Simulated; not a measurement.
The input, for the program:

```yaml
crystal:
  periodic: [false, false, false]
  atoms:
    - {symbol: Ge, position_ang: [-0.036016, 0.000000, 0.000000]}
    - {symbol: H, position_ang: [-0.547466, 1.446599, 0.000000]}
    - {symbol: H, position_ang: [-0.547466, -0.723300, 1.252791]}
    - {symbol: H, position_ang: [-0.547466, -0.723299, -1.252792]}
    - {symbol: H, position_ang: [1.678984, 0.000000, 0.000000]}
    - {symbol: H, position_ang: [2.558984, 0.000000, 0.000000]}
basis:
  gaussian: {orbitals: cc-pVDZ, point_charges: [{charge: 1.00, position_ang: [5.380, -0.557, 0.034]}]}
magnetization: {spin_polarized: false, initial_magnetization: 1}
hamiltonian: {xc: hf}
accuracy: high
output: {orbitals: {seedname: orbitals}}
```

```sh
$ dft run in.yaml --threads 1 --pin off --events-out ev --progress --plain --max-ram 2393MiB
```

The program prints:

```
1132 factors; integrals over basis functions are off by at most 4.7e-9 eV
mean field evaluation 1: about -56548.1790 eV, gradient 9.5e0 eV
mean field evaluation 2: about -56548.1865 eV, gradient 9.5e0 eV
mean field evaluation 4: about -56548.7655 eV, gradient 8.2e-1 eV
mean field evaluation 8: about -56548.7691 eV, gradient 2.1e-4 eV
mean field -56548.76911057 eV, -2078.1289346812 hartree, gradient 9.9e-9 eV, S^2 0.750000; 0 other end points of the search recorded, 0 dependent functions left out
reference -56548.76911057 eV, -2078.1289346812 hartree; 19, 18 occupied and 33, 34 virtual orbitals, 1132 factors
Total energy: -56548.76911057 eV, -2078.1289346812 hartree
```

Ran on 1 thread of Intel Xeon Platinum 8375C, shared host: 1.4 s wall, 0.23 GiB peak host memory.
